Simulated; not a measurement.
Input file:

```yaml
crystal:
  periodic: [false, false, false]
  atoms:
    - {symbol: Hf, position_ang: [0.000000, 0.000000, 0.000000]}
    - {symbol: H, position_ang: [0.000000, 0.000000, -1.961100]}
    - {symbol: H, position_ang: [0.000000, 0.000000, 1.961100]}
basis:
  gaussian: {orbitals: def2-TZVP}
magnetization: {spin_polarized: false, initial_magnetization: 6}
correlation: {active_space: {window: {electrons: 8, orbitals: 8}, states: [{multiplicity: 7, weights: [1, 1]}], root: 2}}
```

```sh
$ dft run in.yaml --threads 1 --pin off --events-out ev --progress --plain --max-ram 2393MiB
```

How does this run end?

Refused. The input was made wrong on purpose (root beyond the states), so the run isn't a sound calculation of what was asked.
```
Error: the active space averages no state 2, counted from zero
```

Run time: the run behind this (3 atoms in its input) lasted 0.03 s of wall time on one thread of Arm Neoverse V2. The host was shared, and the program was a development build.
